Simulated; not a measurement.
**Width of the whole s-p valence band of zinc-blende BAs at several levels of theory**

No measured band width is given for comparison.

```json
[
 {"level (code)": "LDA", "value (eV)": "15.39", "cell (Å³/atom)": "13.63"},
 {"level (code)": "BLYP", "value (eV)": "15.32", "cell (Å³/atom)": "13.63"},
 {"level (code)": "PBE", "value (eV)": "15.40", "cell (Å³/atom)": "13.63"},
 {"level (code)": "PBEsol", "value (eV)": "15.44", "cell (Å³/atom)": "13.63"},
 {"level (code)": "revPBE", "value (eV)": "15.09", "cell (Å³/atom)": "14.11"},
 {"level (code)": "RPBE", "value (eV)": "15.41", "cell (Å³/atom)": "13.63"},
 {"level (code)": "r²SCAN", "value (eV)": "16.16", "cell (Å³/atom)": "13.63"},
 {"level (code)": "B3LYP (VWN-RPA form)", "value (eV)": "16.64", "cell (Å³/atom)": "13.63"},
 {"level (code)": "HSE06", "value (eV)": "16.96", "cell (Å³/atom)": "13.63"},
 {"level (code)": "PBE0", "value (eV)": "17.07", "cell (Å³/atom)": "13.63"},
 {"level (code)": "r²SCAN0", "value (eV)": "17.57", "cell (Å³/atom)": "13.63"},
 {"level (code)": "Hartree–Fock", "value (eV)": "21.49", "cell (Å³/atom)": "13.63"}
]
```

Widths are read from band energies on the run's k points.  Values are at the measured cell; revPBE at the level's own equilibrium cell. Cutoffs and k meshes differ between the levels. The program's density-functional and Hartree–Fock values are scalar-relativistic unless marked +SOC, with PAW data made under PBE.

The program is a quantum-chemistry and plane-wave code.
